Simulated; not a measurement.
**Tetradymite Bi₂Te₃**

Calculation: PBE-D4 (plane waves, PAW).

Cell: relaxed at this level.

| Item | Result |
|---|---|
| interlayer binding energy | 27.1 meV/Å² |
| layer repeat distance | 10.101 Å |
| gap between the layers | 2.590 Å |

Spin–orbit coupling is not included; it can shift volumes and moduli of such heavy elements.

The result took about 7 core-minutes (a rough figure).
